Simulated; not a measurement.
Energy landscape of CS₂, singlet: map of symmetric stretch and bend. Scanned: C-S bond length and S-C-S angle.

Cartesian coordinates as functions of the variables (Å; names that start with a are angles):
```
C  0  0  0
S  r*sin(a/2)  0  r*cos(a/2)
S  -r*sin(a/2)  0  r*cos(a/2)
```

Level of theory: the program with restricted PBE/cc-pVDZ.

Energy in kcal/mol above the lowest grid point; x is the C-S bond length (Å), y the S-C-S angle (°).

```
y \ x    1.32   1.40   1.47   1.55   1.63  1.71   1.78   1.86   1.94   2.02   2.09
------  -----  -----  -----  -----  -----  ----  -----  -----  -----  -----  -----
180     128.3   51.3   15.8    0.0    2.0  15.4   32.7   56.0   81.1  106.4  128.0
171.36  129.9   52.7   16.9    0.9    2.8  16.0   33.2   56.4   81.4  106.7  128.2
162.73  135.0   56.9   20.4    3.8    5.1  17.8   34.7   57.7   82.4  107.4  128.7
154.09  143.7   64.1   26.5    8.8    9.1  21.1   37.4   59.8   84.0  108.6  129.6
145.45  156.4   74.7   35.4   16.1   15.1  25.9   41.3   62.9   86.4  110.4  131.0
136.82  174.1   89.4   47.9   26.3   23.4  32.6   46.8   67.2   89.8  112.9  132.9
128.18  198.1  109.4   64.8   40.2   34.7  41.7   54.4   73.2   94.4  116.5  135.6
119.55  230.5  136.4   87.7   59.1   50.2  54.3   64.7   81.4  100.9  121.4  139.4
110.91  274.1  173.0  119.0   85.1   71.6  71.8   79.3   93.1  110.1  128.7  145.1
102.27  295.3  202.3  151.3  117.0  101.0  96.6  100.1  110.1  123.1  136.5  148.6
93.64   296.8  197.5  144.0  108.8   92.5  88.5   91.5   99.9  111.6  125.3  138.3
85      317.9  206.3  145.2  104.0   83.6  77.2   79.2   87.1   98.9  113.1  126.6
```

Points that lie below all their neighbours on the grid: x = 1.55, y = 180 on the edge of the grid (0.0 kcal/mol); x = 1.71, y = 85 on the edge of the grid (77.2 kcal/mol). The lowest path on the grid from the first to the second passes x = 1.71, y = 102.27 at 96.6 kcal/mol.
